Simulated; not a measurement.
Born–Oppenheimer molecular dynamics of BFH5P (8 atoms, charge 0, multiplicity 1). It starts at the highest image of a converged band, a first-order saddle point between two minima.

Theory: RKS B3LYP-D4/def2-SVP.

```
ensemble                      : NVE (velocity Verlet)
time step                     : 0.5 fs
steps asked                   : 200
starting velocities drawn for : 300 K
seed                          : 4229
```

First frame:

```xyz
8
Properties=species:S:1:pos:R:3
B 0.112 -0.293 0.210
H -0.273 0.369 1.280
H 1.250 0.066 0.066
F -0.814 -0.223 -0.779
P 0.391 -2.362 0.939
H -0.821 -2.770 0.306
H 1.179 -2.504 -0.237
H -0.240 -0.706 1.392
```

(1) What does the run give?

(2) What happens to the structure?

(3) How do temperature and energy run in time?

Results:

(1) The run went to its last step.

```json
{
 "steps done": "200",
 "time covered": "100 fs",
 "mean temperature over the second half": "1638 K",
 "spread of the potential energy over the second half": "3.9 meV per atom",
 "mean potential energy of the second half above the start": "-129.7 meV per atom"
}
```

The conserved energy stayed within 0.1 meV per atom of its start (net change 0.077 meV per atom), so the integration is sound. The kinetic energy rose, since the run started high on the potential surface and went downhill. It ends in pieces (BFH2 + H3P), so much of that is their flight and rotation, not heat. A run of 0.1 ps of so small a system gives no equilibrium averages. The orbitals stay closed-shell, which can raise the energy where a bond breaks towards radicals; this wasn't checked here.

(2) Between its relaxed ends the band would form B1–P5, H2–H8 and break B1–H2, P5–H8. These pairs go: B1–P5 2.21 → 5.33 Å, H2–H8 1.08 → 5.25 Å, B1–H2 1.32 → 1.20 Å, P5–H8 1.83 → 1.36 Å. In the last frame they stand as before the step (other bonds may differ from the relaxed reactants and products). Also parted: B1–H8 1.30 → 4.87 Å. It ends as BFH2 + H3P. Pairs count as bonded within 1.25 times the sum of covalent radii (0.12 Å more for H–H). Another seed would give other details.

(3) 
```json
{"time (fs)": "0", "T (K)": "300", "potential energy less start (eV)": "0.000", "conserved less start (meV/atom)": "0.00"}
{"time (fs)": "8", "T (K)": "385", "potential energy less start (eV)": "-0.066", "conserved less start (meV/atom)": "0.03"}
{"time (fs)": "16", "T (K)": "737", "potential energy less start (eV)": "-0.339", "conserved less start (meV/atom)": "0.02"}
{"time (fs)": "24", "T (K)": "1066", "potential energy less start (eV)": "-0.593", "conserved less start (meV/atom)": "0.06"}
{"time (fs)": "32", "T (K)": "1402", "potential energy less start (eV)": "-0.855", "conserved less start (meV/atom)": "0.00"}
{"time (fs)": "40", "T (K)": "1604", "potential energy less start (eV)": "-1.012", "conserved less start (meV/atom)": "-0.01"}
{"time (fs)": "48", "T (K)": "1644", "potential energy less start (eV)": "-1.042", "conserved less start (meV/atom)": "0.02"}
{"time (fs)": "56", "T (K)": "1680", "potential energy less start (eV)": "-1.070", "conserved less start (meV/atom)": "0.02"}
{"time (fs)": "64", "T (K)": "1644", "potential energy less start (eV)": "-1.041", "conserved less start (meV/atom)": "0.06"}
{"time (fs)": "72", "T (K)": "1619", "potential energy less start (eV)": "-1.022", "conserved less start (meV/atom)": "0.08"}
{"time (fs)": "80", "T (K)": "1593", "potential energy less start (eV)": "-1.002", "conserved less start (meV/atom)": "0.07"}
{"time (fs)": "88", "T (K)": "1635", "potential energy less start (eV)": "-1.035", "conserved less start (meV/atom)": "0.03"}
{"time (fs)": "96", "T (K)": "1591", "potential energy less start (eV)": "-1.001", "conserved less start (meV/atom)": "0.04"}
```

Time of the run: 6.5 min on 1 thread of Arm Neoverse V1 (shared host), peak memory 0.12 GiB.
